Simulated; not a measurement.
Isolated molecules relaxed with PBE0-D4/def2-TZVP; ΔE leaves out vibrations. CCSD(T)/CBS adds triple-zeta CCSD(T) − MP2 to the extrapolated MP2 energy (def2 sets, frozen cores). This one scheme is used for every species. Functionals use def2-TZVPP. Each species was taken in one conformer, which may not be the lowest.

Consider the substitution at a C–O bond: `C#CCOCC` + H₂S → `C#CCS` + ethanol.

```json
{"species": "`C#CCOCC`", "r2SCANh energy (Eh)": "-270.41268"}
{"species": "H₂S", "r2SCANh energy (Eh)": "-399.37239"}
{"species": "`C#CCS`", "r2SCANh energy (Eh)": "-514.78376"}
{"species": "`CCO`", "r2SCANh energy (Eh)": "-155.00683"}
```

(1) Work out ΔE.

Largest T1 diagnostic among the species: 0.011.

Answers

(1) ΔE = (-514.78376) + (-155.00683) − (-270.41268) − (-399.37239) = -0.00552 Eh = -14.5 kJ/mol. CCSD(T)/CBS gives -16.4 kJ/mol.

At CCSD(T), def2-SVP lies +18.9 kJ/mol from the extrapolated value and def2-TZVPP +4.5 kJ/mol. Leaving LDA and LC-ωPBE aside and taking each functional with its dispersion term where it has one, the values, not all of them listed here, spread over 8.5 kJ/mol, from revPBE-D4 to CAM-B3LYP-D4. LDA lies +9.1 kJ/mol from PBE without D4.

Wall times of runs on species here (3 to 14 atoms): revPBE-D4/def2-TZVPP single point (4 runs), 0.15 to 2.1 s each; PBE0-D4/def2-TZVP vibrational analysis (4 runs), 2.9 s to 3.2 min each. They ran on 2 to 4 threads of AMD EPYC 7R13 (where recorded). Some hosts were shared with other jobs. The program was a development build.
